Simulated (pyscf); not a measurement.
Routes from `[CH4]` + `[CH2]=[S]`

Candidate steps break at most two bonds and form at most two. Each was searched with GFN2-xTB (tblite) first. Single points on ωB97X-D3(BJ)/def2-SVP structures (PySCF, gas phase). Energies: ωB97M-D3(BJ)/def2-TZVP, kcal/mol, from the separated reactants, singlet surface; ΔG‡ with ideal gas, 1 atm, RRHO with modes under 100 cm⁻¹ raised to 100, one conformer, R ln 2 for chiral ones without a mode under 150 cm⁻¹.

```tsv
products	type	ΔE‡	ΔE	ΔG‡ 298 K	ΔG‡ 900 K	ν‡ (cm⁻¹)
H₃C–S–CH₃	addition across a multiple bond or ene-type step	68.4	-24.2	77.6	97.2	1033i
H₃C–CH=S + H₂	concerted two-bond exchange	73.6	+10.2	82.4	101.5	1081i
```

Row 1: On the product side the descent stops with a methyl group turned away from its staggered position, near the top of the methyl rotation and not in a second conformer, 2.0 kcal/mol over the minimum and 95.2 kcal/mol under the saddle at ωB97X-D3(BJ)/def2-TZVP. 

Plain bond fissions and candidates not yet searched are not listed, and one of them may be faster. Each barrier is that of the saddle found; lower ones may exist. One closed-shell reference is unstable to symmetry breaking; treat the single-reference values with care.
